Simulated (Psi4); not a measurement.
# DLPNO-MP2/cc-pVDZ (density fitting, density fitting for correlation, pno convergence tight, sweep point 3) run of MgH2S (SMILES [MgH][SH])

What is the energy change on altering one bond length of MgH2S at DLPNO-MP2/cc-pVDZ (density fitting, density fitting for correlation, pno convergence tight, sweep point 3)? 

The results are computed with Psi4 1.11.

## 1. The system as given

MgH2S has 4 atoms, charge 0, and is taken as a singlet. SMILES: `[MgH][SH]`. The coordinates come from a PBE0-D4/def2-TZVP relaxation.

Bond lengths: Mg1–S2 2.296 Å, Mg1–H3 1.694 Å, S2–H4 1.345 Å. Angles: Mg1–S2–H4 92.9°, S2–Mg1–H3 179.4°.

## 2. A single-point energy at DLPNO-MP2/cc-pVDZ (density fitting, density fitting for correlation, pno convergence tight, sweep point 3)

Contents of h2mgs.dat:

```
memory 1.6 GB

molecule {
  0 1
  Mg    -0.06803014    -1.46831720     0.51362756
  S     -1.06977396     1.89029304    -2.04336086
  H      0.64760914    -3.96445644     2.38445642
  H      0.59507476     3.42871908    -0.89327354
  units au
  symmetry c1
}

set {
  basis           cc-pVDZ
  puream          true
  scf_type        df
  num_frozen_docc 6
  pno_convergence tight
}

energy('dlpno-mp2')
print_variables()
```

Command:

```console
$ psi4 -i h2mgs.dat -o h2mgs.out -n 1
```

h2mgs.out:

```text
[...]
  Running in c1 symmetry.
[...]
  Nuclear repulsion =   58.881205319816672
[...]
  Multiplicity = 1
[...]
  Nalpha       = 15
  Nbeta        = 15
[...]
    Number of basis functions: 46
[...]
   @DF-RHF iter   1:  -598.28960683247760   -5.83009e-01   5.12148e-03 DIIS/ADIIS
[...]
    Orbital Energies [Eh]
    ---------------------
    Doubly Occupied:
       1A    -91.917304     2A    -49.053171     3A     -8.920967
       4A     -6.603039     5A     -6.601293     6A     -6.599937
       7A     -3.794813     8A     -2.314636     9A     -2.314157
      10A     -2.311879    11A     -0.917646    12A     -0.514279
      13A     -0.425625    14A     -0.380613    15A     -0.355580
[...]
  @DF-RHF Final Energy:  -598.33407205009257
   => Energetics <=
    Nuclear Repulsion Energy =             58.8812053198166723
    One-Electron Energy =                -948.3806726578987991
    Two-Electron Energy =                 291.1653952879894973
    Total Energy =                       -598.3340720500925727
[...]
 Multipole Moments:
 ------------------------------------------------------------------------------------
     Multipole            Electronic (a.u.)      Nuclear  (a.u.)        Total (a.u.)
 ------------------------------------------------------------------------------------
 L = 1.  Multiply by 2.5417464519 to convert [e a0] to [Debye]
 Dipole X            :         -0.8869225            1.2056809            0.3187584
 Dipole Y            :          0.5053308           -0.6818549           -0.1765241
 Dipole Z            :         -1.1914117            1.6156548            0.4242431
 Magnitude           :                                                    0.5592404
[...]
  @LMP2 iter   5:  -0.175460406881 -9.675e-09  3.155e-07
[...]
```

Wall time 2.9 s (1 thread of Intel Xeon Platinum 8259CL at 2.50GHz (Skylake/Cascade Lake), shared host); peak memory 0.25 GiB.

## 3. The distorted shape

Contents of h2mgs.dat:

```
memory 1.6 GB

molecule {
  0 1
  Mg    -0.40096398    -1.77597028     0.28363466
  S     -1.40270780     1.58263996    -2.27335376
  H      0.31467530    -4.27210952     2.15446353
  H      0.59507476     3.42871908    -0.89327354
  units bohr
  symmetry c1
}

set basis cc-pVDZ
set puream true
set scf_type df
set num_frozen_docc 6
set pno_convergence tight

result, w = energy('dlpno-mp2', return_wfn=True)
```

Command:

```console
$ psi4 h2mgs.dat h2mgs.out -n 1
```

h2mgs.out:

```text
[...]
  Running in c1 symmetry.
[...]
  Nuclear repulsion =   57.704391323538609
[...]
  Multiplicity = 1
[...]
  Nalpha       = 15
  Nbeta        = 15
[...]
    Number of basis functions: 46
[...]
   @DF-RHF iter   1:  -598.25274704097717   -6.99946e-01   5.51303e-03 DIIS/ADIIS
[...]
    Orbital Energies [Eh]
    ---------------------
    Doubly Occupied:
       1A    -91.935937     2A    -49.053883     3A     -8.934975
       4A     -6.616455     5A     -6.615094     6A     -6.613742
       7A     -3.795402     8A     -2.315226     9A     -2.314773
      10A     -2.312508    11A     -0.888349    12A     -0.475711
      13A     -0.426413    14A     -0.381897    15A     -0.357498
[...]
  @DF-RHF Final Energy:  -598.30933263267502
   => Energetics <=
    Nuclear Repulsion Energy =             57.7043913235386086
    One-Electron Energy =                -945.9517210717393709
    Two-Electron Energy =                 289.9379971155257749
    Total Energy =                       -598.3093326326750230
[...]
 Multipole Moments:
 ------------------------------------------------------------------------------------
     Multipole            Electronic (a.u.)      Nuclear  (a.u.)        Total (a.u.)
 ------------------------------------------------------------------------------------
 L = 1.  Multiply by 2.5417464519 to convert [e a0] to [Debye]
 Dipole X            :         -1.0929322            1.3649785            0.2720463
 Dipole Y            :          0.3060310           -0.5346533           -0.2286223
 Dipole Z            :         -1.3298386            1.7256986            0.3958600
 Magnitude           :                                                    0.5319610
[...]
  @LMP2 iter   5:  -0.177601217249 -1.127e-08  3.560e-07
[...]
```

It took 2.9 s on 1 thread of Intel Xeon Platinum 8259CL at 2.50GHz (Skylake/Cascade Lake), shared host; peak memory 0.25 GiB.

## 4. What came out

At DLPNO-MP2/cc-pVDZ (density fitting, density fitting for correlation, pno convergence tight, sweep point 3), 6 core orbitals frozen:

| quantity | value |
| --- | --- |
| first shape: total energy | -598.50953 Eh |
| first shape: HOMO energy (Hartree–Fock orbitals) | -9.68 eV |
| first shape: LUMO energy (Hartree–Fock orbitals) | 1.29 eV |
| first shape: HOMO–LUMO gap (Hartree–Fock orbitals) | 10.96 eV |
| first shape: correlation energy (6 core orbitals frozen) | -175.5 mEh |
| distorted shape: total energy | -598.48693 Eh |
| distorted shape: HOMO energy (Hartree–Fock orbitals) | -9.73 eV |
| distorted shape: LUMO energy (Hartree–Fock orbitals) | 1.32 eV |
| distorted shape: HOMO–LUMO gap (Hartree–Fock orbitals) | 11.04 eV |
| distorted shape: correlation energy (6 core orbitals frozen) | -177.6 mEh |
| energy change with the S2–H4 bond stretched from 1.345 to 1.614 Å | 0.615 eV |

In words: With the S2–H4 bond stretched from 1.345 to 1.614 Å the energy rises by 0.61 eV (14.2 kcal/mol). The first shape isn't relaxed at this level, so the change isn't measured from a minimum.
